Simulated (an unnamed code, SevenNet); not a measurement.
# Bulk modulus of zinc-blende CdSe at several levels of theory

No measured value is used here.

```tsv
level (code)	value (GPa)	cell (Å³/atom)
SevenNet-0 (SevenNet)	44.9	29.96
LDA (unnamed code)	(withheld)	27.10
PBE (unnamed code)	44.8	29.73
PBEsol (unnamed code)	52.1	28.12
r²SCAN (unnamed code)	51.6	28.84
HSE06 (unnamed code)	(withheld)	28.99
PBE0 (unnamed code)	51.1	28.91
```

Q: Some entries are withheld; supply them.

A: 
- LDA (unnamed code), value (GPa): 58.0
- HSE06 (unnamed code), value (GPa): 50.4

Each level is taken at its own relaxed cell. Cutoffs and k meshes differ between the levels. The unnamed code's density-functional and Hartree–Fock values are scalar-relativistic unless marked +SOC, with PAW data made under PBE.

Machine-learned potentials (SevenNet-0) are trained on DFT data, which may include these solids.
